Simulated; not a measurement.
**Nudged elastic band run: C$_{2}$H$_{4}$OS**

input.yaml

```yaml
crystal:
  periodic: [false, false, false]
  atoms:
    - { symbol: S, position_ang: [-1.694136, 0.514771, -0.842752] }
    - { symbol: C, position_ang: [0.023857, 0.601853, -0.284423] }
    - { symbol: C, position_ang: [0.784419, -0.522605, 0.286688] }
    - { symbol: O, position_ang: [0.321426, 0.570994, 1.098672] }
    - { symbol: H, position_ang: [-2.046098, -0.515361, -0.022898] }
    - { symbol: H, position_ang: [0.550285, 1.3752, -0.878299] }
    - { symbol: H, position_ang: [1.880976, -0.590117, 0.146171] }
    - { symbol: H, position_ang: [0.271471, -1.491935, 0.441041] }
basis:
  gaussian: { orbitals: def2-SVP }
hamiltonian:
  xc: pbe
  dispersion: d4
neb:
  order_check: false
  images: 9
  f_tol: 0.05
  max_iterations: 60
  final_atoms:
    - { symbol: S, position_ang: [-1.63626436, 0.74180797, -0.48164619] }
    - { symbol: C, position_ang: [0.11227978, 0.31407965, -0.44843078] }
    - { symbol: C, position_ang: [0.75731684, -0.98680689, -0.20869408] }
    - { symbol: O, position_ang: [0.69576426, 0.29272157, 0.96553511] }
    - { symbol: H, position_ang: [-2.06790736, -0.44095017, 0.04171817] }
    - { symbol: H, position_ang: [0.63182291, 1.0720426, -1.07155507] }
    - { symbol: H, position_ang: [1.62581262, 0.59882064, 0.90620065] }
    - { symbol: H, position_ang: [-0.02662468, -1.64891537, 0.24107218] }
  initial_path:
    images:
      - { positions_ang: [[-1.694136, 0.514771, -0.842752], [0.023857, 0.601853, -0.284423], [0.784419, -0.522605, 0.286688], [0.321426, 0.570994, 1.098672], [-2.046098, -0.515361, -0.022898], [0.550285, 1.3752, -0.878299], [1.880976, -0.590117, 0.146171], [0.271471, -1.491935, 0.441041]] }
      - { positions_ang: [[-1.67722968, 0.46918138, -0.84048296], [0.02165377, 0.5829016, -0.31470522], [0.78860873, -0.55083906, 0.23004133], [0.33811899, 0.51685438, 1.06546697], [-2.05334324, -0.42012386, 0.05480427], [0.54684283, 1.36636412, -0.89178391], [1.82347667, -0.49997908, 0.28695981], [0.30407194, -1.52155947, 0.35389971]] }
      - { positions_ang: [[-1.66032336, 0.42359177, -0.83821392], [0.01945053, 0.56395019, -0.34498744], [0.79279846, -0.57907312, 0.17339466], [0.35481197, 0.46271475, 1.03226194], [-2.06058849, -0.32488672, 0.13250654], [0.54340066, 1.35752823, -0.90526882], [1.76597733, -0.40984116, 0.42774862], [0.33667289, -1.55118395, 0.26675843]] }
      - { positions_ang: [[-1.64341704, 0.37800215, -0.83594489], [0.0172473, 0.54499879, -0.37526966], [0.7969882, -0.60730718, 0.11674798], [0.37150496, 0.40857513, 0.99905691], [-2.06783373, -0.22964958, 0.21020881], [0.53995849, 1.34869235, -0.91875372], [1.708478, -0.31970324, 0.56853743], [0.36927383, -1.58080842, 0.17961714]] }
      - { positions_ang: [[-1.62651072, 0.33241253, -0.83367585], [0.01504407, 0.52604739, -0.40555188], [0.80117793, -0.63554124, 0.06010131], [0.38819795, 0.3544355, 0.96585187], [-2.07507898, -0.13441244, 0.28791108], [0.53651632, 1.33985647, -0.93223863], [1.65097866, -0.22956532, 0.70932624], [0.40187477, -1.6104329, 0.09247586]] }
      - { positions_ang: [[-1.60960439, 0.28682291, -0.83140681], [0.01284084, 0.50709598, -0.4358341], [0.80536766, -0.6637753, 0.00345464], [0.40489093, 0.30029588, 0.93264684], [-2.08232422, -0.0391753, 0.36561335], [0.53307415, 1.33102059, -0.94572354], [1.59347933, -0.1394274, 0.85011505], [0.43447571, -1.64005737, 0.00533457]] }
      - { positions_ang: [[-1.61493639, 0.37781993, -0.76145469], [0.03272863, 0.46849272, -0.43835343], [0.79575749, -0.72838161, -0.0389751], [0.4630656, 0.29878102, 0.9392245], [-2.07944085, -0.11953027, 0.30083431], [0.5528239, 1.27922499, -0.97088985], [1.59994598, 0.00822221, 0.86133217], [0.34225563, -1.64182897, 0.05248209]] }
      - { positions_ang: [[-1.62026838, 0.46881694, -0.69150256], [0.05261641, 0.42988945, -0.44087277], [0.78614733, -0.79298793, -0.08140485], [0.52124026, 0.29726616, 0.94580215], [-2.07655748, -0.19988525, 0.23605528], [0.57257365, 1.22742939, -0.99605615], [1.60641264, 0.15587182, 0.87254929], [0.25003555, -1.64360057, 0.09962961]] }
      - { positions_ang: [[-1.62560037, 0.55981395, -0.62155044], [0.0725042, 0.39128618, -0.44339211], [0.77653717, -0.85759425, -0.12383459], [0.57941493, 0.29575129, 0.9523798], [-2.07367411, -0.28024022, 0.17127624], [0.59232341, 1.17563379, -1.02122246], [1.6128793, 0.30352142, 0.88376641], [0.15781548, -1.64537217, 0.14677714]] }
      - { positions_ang: [[-1.63093236, 0.65081096, -0.55159831], [0.09239199, 0.35268292, -0.44591144], [0.766927, -0.92220057, -0.16626434], [0.63758959, 0.29423643, 0.95895746], [-2.07079073, -0.3605952, 0.10649721], [0.61207316, 1.1238382, -1.04638877], [1.61934596, 0.45117103, 0.89498353], [0.0655954, -1.64714377, 0.19392466]] }
      - { positions_ang: [[-1.63626436, 0.74180797, -0.48164619], [0.11227978, 0.31407965, -0.44843078], [0.75731684, -0.98680689, -0.20869408], [0.69576426, 0.29272157, 0.96553511], [-2.06790736, -0.44095017, 0.04171817], [0.63182291, 1.0720426, -1.07155507], [1.62581262, 0.59882064, 0.90620065], [-0.02662468, -1.64891537, 0.24107218]] }
```

Launched with:

```bash
$ dft run input.yaml --threads 1 --pin off --max-ram 2048MiB --backend cpu --events-out ev --progress --plain --runs-dir out
```

Output, in part (warnings, iteration lines, the closing report on the highest movable image, with atoms numbered from 0):

```
NEB end point (image 0): max|allowed force component| = 1.975e-2 eV/Å (the criterion of neb.relax_end_points is 1.000e-2)
NEB end point (image 10): max|allowed force component| = 1.192e-2 eV/Å (the criterion of neb.relax_end_points is 1.000e-2)
NEB iter   1: max|band force component| = 6.081e0 eV/Å  barrier→ = 4.4995 eV  barrier← = 1.5387 eV  Δτ_max = 0.1966 Å  (306 SCF iters)
NEB iter   2: max|band force component| = 2.777e0 eV/Å  barrier→ = 3.5646 eV  barrier← = 0.6038 eV  Δτ_max = 0.1958 Å  (295 SCF iters)
NEB iter   3: max|band force component| = 2.550e0 eV/Å  barrier→ = 3.2093 eV  barrier← = 0.2485 eV  Δτ_max = 0.1762 Å  (295 SCF iters)
NEB iter   4: max|band force component| = 1.062e0 eV/Å  barrier→ = 3.1765 eV  barrier← = 0.2157 eV  Δτ_max = 0.1007 Å  (287 SCF iters)
NEB iter   5: max|band force component| = 8.062e-1 eV/Å  barrier→ = 3.1477 eV  barrier← = 0.1869 eV  Δτ_max = 0.0558 Å  (272 SCF iters)
NEB iter   6: max|band force component| = 4.061e-1 eV/Å  barrier→ = 3.1332 eV  barrier← = 0.1725 eV  CI = image 7  Δτ_max = 0.0377 Å  (270 SCF iters)
NEB iter   7: max|band force component| = 2.386e-1 eV/Å  barrier→ = 3.1366 eV  barrier← = 0.1758 eV  CI = image 7  Δτ_max = 0.0124 Å  (275 SCF iters)
NEB iter   8: max|band force component| = 1.297e-1 eV/Å  barrier→ = 3.1357 eV  barrier← = 0.1749 eV  CI = image 7  Δτ_max = 0.0153 Å  (282 SCF iters)
NEB iter   9: max|band force component| = 6.295e-2 eV/Å  barrier→ = 3.1354 eV  barrier← = 0.1746 eV  CI = image 7  Δτ_max = 0.0102 Å  (280 SCF iters)
NEB iter  10: max|band force component| = 6.353e-2 eV/Å  barrier→ = 3.1354 eV  barrier← = 0.1746 eV  CI = image 7  Δτ_max = 0.0022 Å  (287 SCF iters)
NEB iter  11: max|band force component| = 8.753e-3 eV/Å  barrier→ = 3.1354 eV  barrier← = 0.1746 eV  CI = image 7  Δτ_max = 0.0000 Å  (463 SCF iters)
Total energy: -15001.03620164 eV, -551.2779123427 hartree
Atom 0 at    -1.660146     0.648220    -0.564748 Å, force    -0.002205     0.006172    -0.004007 eV/Å
Atom 1 at     0.118157     0.441021    -0.401594 Å, force     0.001638    -0.002125    -0.002517 eV/Å
Atom 2 at     0.824621    -0.835280    -0.148217 Å, force    -0.001795    -0.001395     0.003115 eV/Å
Atom 3 at     0.578802     0.517138     1.003744 Å, force     0.002203     0.000938     0.001266 eV/Å
Atom 4 at    -1.991451    -0.502313     0.088637 Å, force    -0.000346    -0.004973     0.003259 eV/Å
Atom 5 at     0.594819     1.204336    -1.049926 Å, force    -0.000961    -0.000387     0.001269 eV/Å
Atom 6 at     1.538844     0.072673     0.820975 Å, force    -0.000041    -0.000135     0.000409 eV/Å
Atom 7 at     0.088554    -1.602995     0.195329 Å, force     0.001507     0.001905    -0.002793 eV/Å
Dipole moment:    -0.093978    -0.019942     0.013399 e Å
```

The run converged. A vibrational analysis at the climbing image gives one clearly imaginary mode, 865i cm⁻¹: a first-order saddle point. The orbitals stay closed-shell, which can raise the energy where a bond breaks towards radicals; this wasn't checked here.

Final band (atoms are numbered from 1 in the order of the input):

```json
{"image": "0", "path coordinate (Å)": "0.00", "energy (kJ/mol)": "0.0", "C3–H7 (Å)": "1.11", "O4–H7 (Å)": "2.17"}
{"image": "1", "path coordinate (Å)": "0.21", "energy (kJ/mol)": "3.9", "C3–H7 (Å)": "1.11", "O4–H7 (Å)": "2.12"}
{"image": "2", "path coordinate (Å)": "0.42", "energy (kJ/mol)": "23.3", "C3–H7 (Å)": "1.10", "O4–H7 (Å)": "2.00"}
{"image": "3", "path coordinate (Å)": "0.63", "energy (kJ/mol)": "70.1", "C3–H7 (Å)": "1.09", "O4–H7 (Å)": "1.83"}
{"image": "4", "path coordinate (Å)": "0.84", "energy (kJ/mol)": "141.4", "C3–H7 (Å)": "1.10", "O4–H7 (Å)": "1.65"}
{"image": "5", "path coordinate (Å)": "1.05", "energy (kJ/mol)": "220.6", "C3–H7 (Å)": "1.17", "O4–H7 (Å)": "1.45"}
{"image": "6", "path coordinate (Å)": "1.26", "energy (kJ/mol)": "284.3", "C3–H7 (Å)": "1.30", "O4–H7 (Å)": "1.25"}
{"image": "7", "path coordinate (Å)": "1.47", "energy (kJ/mol)": "302.5", "C3–H7 (Å)": "1.51", "O4–H7 (Å)": "1.07"}
{"image": "8", "path coordinate (Å)": "1.70", "energy (kJ/mol)": "296.9", "C3–H7 (Å)": "1.75", "O4–H7 (Å)": "1.00"}
{"image": "9", "path coordinate (Å)": "1.93", "energy (kJ/mol)": "289.4", "C3–H7 (Å)": "1.96", "O4–H7 (Å)": "0.98"}
{"image": "10", "path coordinate (Å)": "2.16", "energy (kJ/mol)": "285.7", "C3–H7 (Å)": "2.12", "O4–H7 (Å)": "0.98"}
```

The run took 3.3 min on 1 thread of Arm Neoverse V2, with other jobs on the host, peak memory 0.25 GiB.
